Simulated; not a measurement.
Reactions of C4H7FO (`CCC(O)=CF`).

Computed with an electronic-structure code on PBE0-D4/def2-TZVP structures; ΔE is electronic, products minus reactants. CCSD(T)/CBS is the MP2 limit (def2-TZVPP, def2-QZVPP) plus CCSD(T) − MP2 in def2-TZVPP, frozen cores. This one scheme is used for every species. Double bonds are as drawn, so ΔE can hold a change between cis and trans. One conformer a species, not always the lowest.

Question: Order these by ΔE at CCSD(T)/CBS, lowest first. (Estimate.)
A. `CC/C(O)=C/F` → `CC/C=C(/O)F`
B. `CC/C(O)=C/F` + NH₃ → `NC/C(O)=C\F` + CH₄
C. `CC/C(O)=C/F` → `FC1CCOC1`
D. `CC/C(O)=C/F` → `C=C(F)C(C)O`

Answer: C (-18.1 kJ/mol), A (-7.6 kJ/mol), D (+6.3 kJ/mol), B (+34.6 kJ/mol).

Largest T1 diagnostic: 0.012, for `NC/C(O)=C\F`.

Wall-clock times of runs on species here: CCSD(T)/def2-TZVPP single point (7 runs), 0.55 s to 7.7 min each. They ran on 2 to 4 threads of various AMD EPYC and Arm Neoverse processors (where recorded). Some shared hosts; development build.
